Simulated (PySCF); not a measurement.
Gas-phase reaction: 4 CH₂CHF ⇌ 2 CH₂F + C₄H₈ (1-butene) + 2 CF

Computed with PySCF and rigid-rotor harmonic-oscillator thermochemistry at 1 bar. S°(298 K) at PBE0/def2-TZVP differs from the NASA 1993 table for C₄H₈ (1-butene) (-15 J/mol/K); whether the harmonic model or the table's entry is off was not settled. † marks an energy on the PBE0/def2-TZVP geometry and frequencies; other levels use their own. 6-31G* has spherical d functions here. Open shells (unrestricted): CH₂F (multiplicity 2), CF (multiplicity 2, electronic degeneracy 4); the rest are closed-shell singlets. Spin-orbit splitting is ignored; it lowers the true energy and changes the entropy of CF. B3LYP is the form with VWN-RPA correlation. CH₂F: computed as isolated molecules; such fragments, hydroxides, amides, oligomers or adducts are transient or little studied in the gas. The harmonic model lacks anharmonicity and excited electronic states, which grow with temperature; levels with a mode under 35 cm⁻¹ are left out. Internal rotation in C₄H₈ (1-butene) is treated as a harmonic vibration of one conformer, which makes the entropy rough.

| level | ΔE electronic, kJ | ΔH°(298 K), kJ | ΔS°(298 K), J/K | ΔG°(800 K), kJ |
|---|---|---|---|---|
| B3LYP/6-31G* | 990 | 968 | 181 | 819 |
| BLYP/def2-TZVP† | 1004 | 981 | 182 | 831 |
| HF/def2-TZVP† | 737 | 713 | 182 | 564 |
| PBE/def2-TZVP† | 1035 | 1012 | 182 | 862 |
| ωB97X-V/def2-TZVP† | 988 | 965 | 182 | 815 |
ΔH° is lowest at HF/def2-TZVP† and highest at PBE/def2-TZVP†. No reference value is set beside these.
